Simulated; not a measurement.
Input (r2SCAN/def2-TZVPD):

Input:
```yaml
crystal:
  periodic: [false, false, false]
  atoms:
    - {symbol: N, position_ang: [-0.00000000, -0.00000000, -0.13023549]}
    - {symbol: H, position_ang: [0.00000000, 0.00000000, 0.91164840]}
basis:
  gaussian:
    orbitals: def2-TZVPD
hamiltonian:
  xc: {name: r2SCAN}
total_charge: 1
magnetization: {spin_polarized: true, initial_magnetization: 1}
```

Output:

```
Functional definition: r2SCAN
integrals: 0.00 GiB planned
230 factors; their error is unknown
mean field: 0.09 GiB planned
mean field evaluation 1: about -1486.9743 eV, gradient 2.0e1 eV
mean field evaluation 2: about -1487.6922 eV, gradient 1.5e1 eV
mean field evaluation 4: about -1488.5752 eV, gradient 1.8e-1 eV
mean field evaluation 8: about -1488.5633 eV, gradient 2.7e-3 eV
mean field evaluation 16: about -1488.5503 eV, gradient 3.0e0 eV
mean field evaluation 32: about -1488.5633 eV, gradient 1.3e-5 eV
mean field -1488.78788952 eV, -54.7119458033 hartree, gradient 8.0e-5 eV, S^2 1.240438; 4 other end points of the search recorded, 0 dependent functions left out
reference -1488.78789409 eV, -54.7119459710 hartree; 4, 3 occupied and 42, 43 virtual orbitals, 230 factors
Total energy: -1488.78789409 eV, -54.7119459710 hartree
```

The determinant is spin-contaminated: <S^2> is 1.24 against 0.75 for a pure state.
